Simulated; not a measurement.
in.yaml

```yaml
crystal:
  periodic: [false, false, false]
  atoms:
    - {symbol: B, position_ang: [0.000000, -0.285996, 1.615495]}
    - {symbol: B, position_ang: [0.000000, 0.444539, 0.154784]}
    - {symbol: F, position_ang: [0.000000, -0.177695, -1.018097]}
    - {symbol: H, position_ang: [0.000000, 1.648828, 0.202133]}
basis:
  gaussian: {orbitals: cc-pVDZ}
magnetization: {spin_polarized: true, initial_magnetization: 4}
correlation: {method: bccd_t, electrons: outside_noble_gas, diis_vectors: 2}
output: {forces: true}
```

```sh
$ dft run in.yaml --threads 1 --pin off --events-out ev --progress --plain --max-ram 2393MiB
```

Output:

```
435 factors; integrals over basis functions are off by at most 1.0e-3 eV
mean field evaluation 1: about -4055.4539 eV, gradient 1.3e1 eV
mean field evaluation 2: about -4055.6672 eV, gradient 1.3e1 eV
mean field evaluation 4: about -4058.3713 eV, gradient 3.8e0 eV
mean field evaluation 8: about -4059.1646 eV, gradient 5.5e-1 eV
mean field evaluation 16: about -4059.2098 eV, gradient 2.7e-6 eV
mean field evaluation 32: about -4055.6340 eV, gradient 1.8e0 eV
mean field evaluation 64: about -4054.5832 eV, gradient 3.4e0 eV
mean field evaluation 96: about -4055.8344 eV, gradient 1.6e-3 eV
mean field -4059.20983261 eV, -149.1732099172 hartree, gradient 8.7e-6 eV, S^2 6.009202; 1 other end points of the search recorded, 0 dependent functions left out
determinant -4059.20983261 eV, -149.1732099172 hartree, with singles and doubles -4067.60214951 eV, -149.4816218749 hartree
determinant -4055.83443539 eV, -149.0491663573 hartree, with singles and doubles -4064.27604947 eV, -149.3593899527 hartree
3 core orbitals not correlated: weight in the atoms' cores, before any rotation towards them, 1.000 or more for the frozen orbitals, at most 0.000 for the correlated occupied ones
reference -4059.20983261 eV, -149.1732099172 hartree; 9, 5 occupied and 35, 39 virtual orbitals, 435 factors
second order -7.76794107 eV of doubles, -0.00000000 eV of singles
cycle   1  -8.36115298 eV  change    3.1e-2 eV  update   2.2e-2
cycle   2  -8.36205328 eV  change   -9.0e-4 eV  update   7.4e-3
cycle   3  -8.36284396 eV  change   -7.9e-4 eV  update   4.6e-3
cycle   4  -8.35855786 eV  change    4.3e-3 eV  update   2.9e-3
cycle   5  -8.36172015 eV  change   -3.2e-3 eV  update   1.6e-3
cycle   6  -8.36096666 eV  change    7.5e-4 eV  update   9.2e-4
cycle   7  -8.36127473 eV  change   -3.1e-4 eV  update   4.6e-4
cycle   8  -8.36112677 eV  change    1.5e-4 eV  update   2.5e-4
cycle   9  -8.36120084 eV  change   -7.4e-5 eV  update   1.2e-4
cycle  10  -8.36114826 eV  change    5.3e-5 eV  update   8.7e-5
cycle  11  -8.36116609 eV  change   -1.8e-5 eV  update   5.1e-5
cycle  12  -8.36116793 eV  change   -1.8e-6 eV  update   2.9e-5
cycle  13  -8.36118240 eV  change   -1.4e-5 eV  update   1.4e-5
cycle  14  -8.36117616 eV  change    6.2e-6 eV  update   4.7e-6
cycle  15  -8.36117850 eV  change   -2.3e-6 eV  update   3.1e-6
cycle  16  -8.36117845 eV  change    4.9e-8 eV  update   1.7e-6
perturbative correction -0.26293473 eV, -0.0096626732 hartree
the calculation of the forces begins
Total energy: -4067.83394580 eV, -149.4901402312 hartree
Atom 0 at     0.000000    -0.285996     1.615495 Å, force    -0.000000    -0.129255     1.153414 eV/Å
Atom 1 at     0.000000     0.444539     0.154784 Å, force     0.000000    -1.091882    -1.570913 eV/Å
Atom 2 at     0.000000    -0.177695    -1.018097 Å, force    -0.000000     0.163841    -0.004878 eV/Å
Atom 3 at     0.000000     1.648828     0.202133 Å, force     0.000000     1.057296     0.422378 eV/Å
Dipole moment:    -0.000000     0.323649    -0.276552 e Å
```

Forces (eV/Å):
```
B    0.000 -0.129  1.153
B    0.000 -1.092 -1.571
F    0.000  0.164 -0.005
H    0.000  1.057  0.422
```

Ran on 1 thread of Intel Xeon, shared host: 32 s wall, 0.24 GiB peak host memory.
